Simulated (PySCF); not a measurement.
One ligand Y is varied and pulled off as a radical: Cd(Cl)1–Y. All species are isolated molecules in the gas phase. One relaxed conformer stands for each flexible species; it need not be the lowest. Multiplicities are imposed; where one is given, others were not computed. Strings in code marks are SMILES.

Quantity: electronic energy of homolysis of the metal–ligand bond (relaxed doublet parts, no counterpoise, zero-point or spin–orbit term), in kJ/mol. HF references are unrestricted for open shells and restricted for singlets.

Level 1: TPSSh-D3(BJ)/def2-TZVP // r2SCAN-D4/def2-SVP (PySCF)
Level 2: B3LYP/6-31G* (LANL2DZ on Cd) // r2SCAN-D4/def2-SVP (PySCF)
Level 3: BP86/6-31G* (LANL2DZ on Cd) // r2SCAN-D4/def2-SVP (PySCF)
Level 4: HF/6-31G* (LANL2DZ on Cd) // r2SCAN-D4/def2-SVP (PySCF)

```tsv
species	level 1	level 2	level 3	level 4
Cl: [Cd(Cl)2]	[?]	338.6	348.4	262.2
N(CH3)2: [Cd(Cl)(N(CH3)2)]	199.0	[?]	168.0	72.4
OCH3: [Cd(Cl)(OCH3)]	[?]	235.0	244.0	[?]
OH: [Cd(Cl)(OH)]	321.4	301.0	[?]	167.0
CH3: [Cd(Cl)(CH3)]	259.9	222.8	230.1	144.2
NH2: [Cd(Cl)(NH2)]	269.9	235.1	[?]	132.5
F: [Cd(Cl)(F)]	[?]	411.1	432.7	253.1
Br: [Cd(Cl)(Br)]	[?]	313.0	321.3	246.3
```

### Question
Complete the blanks.

### Answer

- Cl: [Cd(Cl)2], level 1: 373.2
- N(CH3)2: [Cd(Cl)(N(CH3)2)], level 2: 159.7
- OCH3: [Cd(Cl)(OCH3)], level 1: 257.2
- OCH3: [Cd(Cl)(OCH3)], level 4: 127.3
- OH: [Cd(Cl)(OH)], level 3: 319.6
- NH2: [Cd(Cl)(NH2)], level 3: 247.5
- F: [Cd(Cl)(F)], level 1: 418.6
- Br: [Cd(Cl)(Br)], level 1: 345.9
